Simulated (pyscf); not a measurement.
# Four-centre exchange: `[CH][F]` [singlet] + `[F][C][F]` [singlet] → `[F][C][F]` [singlet] + `[CH][F]` [singlet]

Gas phase, singlet surface, charge 0. Bonds broken: C2–H3, F4–C5. Bonds formed: C2–F4, H3–C5. Optimised with ωB97X-D3(BJ)/def2-SVP in PySCF. Correlated levels are frozen-core, on RHF or UHF. ΔMP2 is the change of the MP2 total energy from the triple- to the quadruple-zeta basis.

Transition state (Å):

```xyz
6

F     -0.4127     0.3919     1.2720
C     -1.1789    -0.5965     0.9305
H     -0.8039    -0.9572    -0.2794
F     -2.3415     0.1932     0.1360
C     -1.3922    -0.1366    -1.1259
F     -0.6635     0.9351    -1.1619
```

One imaginary mode, 339i cm⁻¹; descent along it reached the two sides named.

| bond | change | reactant side (Å) | saddle | product side |
|---|---|---|---|---|
| C2–H3 | breaks | 1.129 | 1.317 | 2.9 |
| F4–C5 | breaks | 1.296 | 1.613 | 4.1 |
| C2–F4 | forms | 3.9 | 1.614 | 1.296 |
| H3–C5 | forms | 2.9 | 1.318 | 1.129 |

Electronic energies relative to the separated reactants (eV):

```csv
level,barrier,reaction energy,reverse barrier
ωB97X-D3(BJ)/def2-TZVP,1.00,0.00,1.00
PBE/def2-TZVP,0.15,0.00,0.15
r²SCAN/def2-TZVP,0.21,0.00,0.21
B3LYP-D3(BJ)/def2-TZVP,0.77,0.00,0.77
PBE0-D3(BJ)/def2-TZVP,0.57,0.00,0.57
M06-2X/def2-TZVP,0.92,0.00,0.92
ωB97M-D3(BJ)/def2-TZVP,0.99,0.00,0.99
HF/def2-TZVP,2.43,0.00,2.43
MP2/def2-QZVPP,0.85,0.00,0.85
CCSD/def2-TZVPP,1.28,0.00,1.28
CCSD(T)/def2-TZVPP,0.98,0.00,0.98
CCSD(T)/def2-TZVPP + ΔMP2(QZVPP),0.94,0.00,0.94
```

With CCSD(T)/def2-TZVPP + ΔMP2(QZVPP) energies and thermal terms (ideal gas, 1 atm, RRHO with modes under 100 cm⁻¹ raised to 100, one conformer, R ln 2 for rigid chiral ones), in eV:

```tsv
T (K)	ΔH‡	ΔG‡	ΔH	ΔG
298	0.94	1.48	0.00	0.00
600	0.95	2.02	0.00	0.00
900	0.98	2.55	0.00	0.00
1200	1.01	3.07	0.00	0.00
```

One saddle was located; it need not be the lowest between these sides. The closed-shell reference of `[CH][F]` is unstable towards spin polarisation, those of `[F][C][F]` and the saddle are stable; treat energies relative to the separated species with care. The CCSD(T) − MP2 part came from the unnamed code, without density fitting, on the same reference.
